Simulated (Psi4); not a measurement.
# BSiH5 (boranylsilane) at M06-2X/def2-TZVP

Aim: the energy change on altering one bond length of BSiH5 (boranylsilane) at M06-2X/def2-TZVP, from 2 runs. 

Program for the calculation: Psi4 1.11.

1 further run of the same task is left out (set aside as unsound or not needed).

## 1. The system as given

BSiH5: 7 atoms, total charge 0, spin state singlet. As SMILES, `B[SiH3]`. Geometry: relaxed at PBE0-D4/def2-TZVP.

Bond lengths: B1–Si2 2.010 Å, B1–H3 1.196 Å, B1–H4 1.195 Å, Si2–H5 1.492 Å, Si2–H6 1.492 Å, Si2–H7 1.487 Å. Angles: B1–Si2–H5 108.8°, B1–Si2–H6 108.8°, B1–Si2–H7 115.1°, Si2–B1–H3 118.9°, Si2–B1–H4 123.6°, H5–Si2–H6 107.3°, H5–Si2–H7 108.3°, H6–Si2–H7 108.3°, H3–B1–H4 117.5°.

## 2. Energy and gradient at M06-2X/def2-TZVP

Contents of bh5si.json:

```json
{
  "schema_name": "qcschema_input",
  "schema_version": 1,
  "molecule": {
    "schema_name": "qcschema_molecule",
    "schema_version": 2,
    "symbols": ["B", "Si", "H", "H", "H", "H", "H"],
    "geometry": [-0.08163617, -2.24688436, 0.38607105, 0.1683746, 1.48400193, -0.28062433, -2.12783162, -3.19477099, 0.54820955, 1.71284776, -3.59520395, 0.63381414, -1.16407129, 2.06622654, -2.69701713, -1.17843321, 2.86614761, 1.77558667, 2.78640117, 2.49217081, -0.45258941],
    "molecular_charge": 0,
    "molecular_multiplicity": 1,
    "fix_symmetry": "c1",
    "fix_com": true,
    "fix_orientation": true
  },
  "driver": "gradient",
  "model": {
    "method": "m06-2x",
    "basis": "def2-TZVP"
  },
  "keywords": {
    "reference": "rks",
    "puream": true,
    "e_convergence": 1e-09,
    "d_convergence": 1e-08,
    "scf_type": "pk",
    "dft_radial_points": 99,
    "dft_spherical_points": 590,
    "scf_properties": ["DIPOLE", "LOWDIN_CHARGES", "MAYER_INDICES"]
  }
}
```

Started as:

```
$ psi4 --qcschema bh5si.json -n 1 --memory 2200MB
```

stdout:

```text
[...]
  Running in c1 symmetry.
[...]
  Nuclear repulsion =   47.564448940982651
[...]
  Multiplicity = 1
[...]
  Nalpha       = 12
  Nbeta        = 12
[...]
    Number of basis functions: 98
[...]
   @RKS iter   1:  -317.20536923915455   -6.03776e-01   3.47768e-03 DIIS/ADIIS
[...]
   @RKS iter  10:  -317.26531877110767   -1.25056e-12   1.92925e-09 DIIS
[...]
    Orbital Energies [Eh]
    ---------------------
    Doubly Occupied:
       1A    -66.988946     2A     -7.064700     3A     -5.532100
       4A     -3.842408     5A     -3.842232     6A     -3.841756
       7A     -0.631895     8A     -0.550194     9A     -0.430201
      10A     -0.402648    11A     -0.388304    12A     -0.351106
[...]
  @RKS Final Energy:  -317.26531877110767
   => Energetics <=
    Nuclear Repulsion Energy =             47.5644489409826505
    One-Electron Energy =                -531.6039186163457089
    Two-Electron Energy =                 179.5028855738711115
    DFT Exchange-Correlation Energy =     -12.7287346696157186
    Empirical Dispersion Energy =           0.0000000000000000
    VV10 Nonlocal Energy =                  0.0000000000000000
    Total Energy =                       -317.2653187711076725
[...]
 Multipole Moments:
 ------------------------------------------------------------------------------------
     Multipole            Electronic (a.u.)      Nuclear  (a.u.)        Total (a.u.)
 ------------------------------------------------------------------------------------
 L = 1.  Multiply by 2.5417464519 to convert [e a0] to [Debye]
 Dipole X            :         -1.9643385            1.9779764            0.0136379
 Dipole Y            :        -10.3234081           10.1761752           -0.1472328
 Dipole Z            :          2.2168357           -2.1903815            0.0264542
 Magnitude           :                                                    0.1502109
[...]
  -Total Gradient:
     Atom            X                  Y                   Z
    ------   -----------------  -----------------  -----------------
       1        0.000032885393     0.003249837884    -0.000575408482
       2        0.000861373242    -0.003904067400     0.000732383959
       3       -0.002732515630    -0.001331566347     0.000225998489
       4        0.002403928897    -0.001799462988     0.000328703526
       5       -0.001688549966     0.000726712276    -0.002755150162
       6       -0.001689020077     0.001615168534     0.002294953386
       7        0.002831005339     0.001401040506    -0.000243460216
[...]
```

The result, in JSON:

```text
{
 "driver": "gradient",
 "model": {
  "method": "m06-2x",
  "basis": "def2-TZVP"
 },
 "success": true,
 "return_result": [3.2885392957814584e-05, 0.0032498378843926756, -0.0005754084822330004, 0.0008613732421193197, -0.003904067400467715, 0.0007323839586729571, -0.0027325156301494374, -0.0013315663469704656, 0.00022599848889864795, 0.002403928897069668, -0.001799462987544527, 0.00032870352614683927, -0.0016885499664539769, 0.0007267122758637824, -0.002755150161827563, -0.0016890200767185476, 0.0016151685342811056, 0.002294953385874557, 0.0028310053385180306, 0.0014010405063174004, -0.00024346021569488126],
 "properties": {
  "calcinfo_nbasis": 98,
  "calcinfo_nmo": 98,
  "calcinfo_nalpha": 12,
  "calcinfo_nbeta": 12,
  "calcinfo_natom": 7,
  "nuclear_repulsion_energy": 47.56444894098265,
  "return_energy": -317.2653187711077,
  "return_gradient": [3.2885392957814584e-05, 0.0032498378843926756, -0.0005754084822330004, 0.0008613732421193197, -0.003904067400467715, 0.0007323839586729571, -0.0027325156301494374, -0.0013315663469704656, 0.00022599848889864795, 0.002403928897069668, -0.001799462987544527, 0.00032870352614683927, -0.0016885499664539769, 0.0007267122758637824, -0.002755150161827563, -0.0016890200767185476, 0.0016151685342811056, 0.002294953385874557, 0.0028310053385180306, 0.0014010405063174004, -0.00024346021569488126],
  "scf_one_electron_energy": -531.6039186163457,
  "scf_two_electron_energy": 179.5028855738711,
  "scf_xc_energy": -12.728734669615719,
  "scf_dipole_moment": [0.013637895890762808, -0.14723281258358867, 0.026454191277741845],
  "scf_total_energy": -317.2653187711077,
  "scf_total_gradient": [3.2885392957814584e-05, 0.0032498378843926756, -0.0005754084822330004, 0.0008613732421193197, -0.003904067400467715, 0.0007323839586729571, -0.0027325156301494374, -0.0013315663469704656, 0.00022599848889864795, 0.002403928897069668, -0.001799462987544527, 0.00032870352614683927, -0.0016885499664539769, 0.0007267122758637824, -0.002755150161827563, -0.0016890200767185476, 0.0016151685342811056, 0.002294953385874557, 0.0028310053385180306, 0.0014010405063174004, -0.00024346021569488126],
  "scf_iterations": 10
 }
}
```

It took 41 s on 1 thread of AMD EPYC 7R43 (Zen 3), shared host; peak memory 1.2 GiB.

## 3. The distorted shape: a single-point energy at M06-2X/def2-TZVP

Contents of job.py:

```python
import psi4

psi4.set_memory('2200 MB')
psi4.set_num_threads(1)
psi4.set_output_file('run.log', False)

m = psi4.geometry("""
B     -0.251045    -1.269038     0.217952
Si    -0.118745     0.705262    -0.134848
H     -1.333845    -1.770638     0.303752
H      0.698555    -1.982538     0.349052
H     -0.823845     1.013362    -1.413548
H     -0.831445     1.436662     0.953252
H      1.474500     1.318800    -0.239500
symmetry c1
""")

options = {'basis': 'def2-TZVP', 'puream': True, 'e_convergence': 1e-09, 'd_convergence': 1e-08, 'scf_type': 'pk', 'dft_radial_points': 99, 'dft_spherical_points': 590}
psi4.set_options(options)

energy_value, wavefunction = psi4.energy("m06-2x", molecule=m, return_wfn=True)
psi4.oeprop(wavefunction, "LOWDIN_CHARGES", "WIBERG_LOWDIN_INDICES", "DIPOLE", title="M06-2X")
print('E =', round(energy_value, 9))
for k, v in sorted(psi4.core.scalar_variables().items()):
    print(f'{k:45s} {v:18.10f}')
```

Started as:

```
$ python job.py
```

run.log:

```text
[...]
  Running in c1 symmetry.
[...]
  Nuclear repulsion =   46.820991826101640
[...]
  Multiplicity = 1
[...]
  Nalpha       = 12
  Nbeta        = 12
[...]
    Number of basis functions: 98
[...]
   @RKS iter   1:  -317.19084898329686   -6.46364e-01   3.45274e-03 ADIIS/DIIS
[...]
   @RKS iter  10:  -317.25202134642177   -9.09495e-13   1.98946e-09 DIIS
[...]
    Orbital Energies [Eh]
    ---------------------
    Doubly Occupied:
       1A    -67.004879     2A     -7.068353     3A     -5.544723
       4A     -3.855042     5A     -3.854971     6A     -3.854462
       7A     -0.629619     8A     -0.547849     9A     -0.427945
      10A     -0.406446    11A     -0.371556    12A     -0.351979
[...]
  @RKS Final Energy:  -317.25202134642177
   => Energetics <=
    Nuclear Repulsion Energy =             46.8209918261016398
    One-Electron Energy =                -530.0064954441116924
    Two-Electron Energy =                 178.6391959567004619
    DFT Exchange-Correlation Energy =     -12.7057136851122117
    Empirical Dispersion Energy =           0.0000000000000000
    VV10 Nonlocal Energy =                  0.0000000000000000
    Total Energy =                       -317.2520213464217704
[...]
 Multipole Moments:
 ------------------------------------------------------------------------------------
     Multipole            Electronic (a.u.)      Nuclear  (a.u.)        Total (a.u.)
 ------------------------------------------------------------------------------------
 L = 1.  Multiply by 2.5417464519 to convert [e a0] to [Debye]
 Dipole X            :         -0.1746574            0.0610800           -0.1135775
 Dipole Y            :         -0.9587705            0.7475937           -0.2111768
 Dipole Z            :          0.1711524           -0.1336723            0.0374801
 Magnitude           :                                                    0.2426937
[...]
```

Standard output:

```text
E = -317.252021346
CURRENT ENERGY                                   -317.2520213464
CURRENT REFERENCE ENERGY                         -317.2520213464
DD SOLVATION ENERGY                                 0.0000000000
DFT FUNCTIONAL TOTAL ENERGY                      -317.2520213464
DFT TOTAL ENERGY                                 -317.2520213464
DFT VV10 ENERGY                                     0.0000000000
DFT XC ENERGY                                     -12.7057136851
GRID ELECTRONS ALPHA                               12.0000000559
GRID ELECTRONS BETA                                12.0000000559
GRID ELECTRONS TOTAL                               24.0000001118
NUCLEAR REPULSION ENERGY                           46.8209918261
ONE-ELECTRON ENERGY                              -530.0064954441
PCM POLARIZATION ENERGY                             0.0000000000
PE ENERGY                                           0.0000000000
SCF ITERATION ENERGY                             -317.2520213464
SCF ITERATIONS                                     10.0000000000
SCF TOTAL ENERGY                                 -317.2520213464
TWO-ELECTRON ENERGY                               178.6391959567
XC GRID RADIAL POINTS                              99.0000000000
XC GRID SPHERICAL POINTS                          590.0000000000
XC GRID TOTAL POINTS                           391490.0000000000
```

It took 34 s on 1 thread of AMD EPYC 7R43 (Zen 3), shared host; peak memory 1.2 GiB.

## 4. Results

At M06-2X/def2-TZVP:

| quantity | value |
| --- | --- |
| first shape: total energy | -317.26532 Eh |
| first shape: dipole moment | 0.38 D |
| first shape: HOMO energy | -9.55 eV |
| first shape: LUMO energy | -1.50 eV |
| first shape: HOMO–LUMO gap | 8.06 eV |
| first shape: largest force on an atom | 0.209 eV/Å |
| distorted shape: total energy | -317.25202 Eh |
| distorted shape: dipole moment | 0.62 D |
| distorted shape: HOMO energy | -9.58 eV |
| distorted shape: LUMO energy | -1.56 eV |
| distorted shape: HOMO–LUMO gap | 8.01 eV |
| energy change with the Si2–H7 bond stretched from 1.487 to 1.711 Å | 0.362 eV |

With the Si2–H7 bond stretched from 1.487 to 1.711 Å the energy rises by 0.36 eV (8.3 kcal/mol). The first shape isn't relaxed at this level, so the change isn't measured from a minimum.
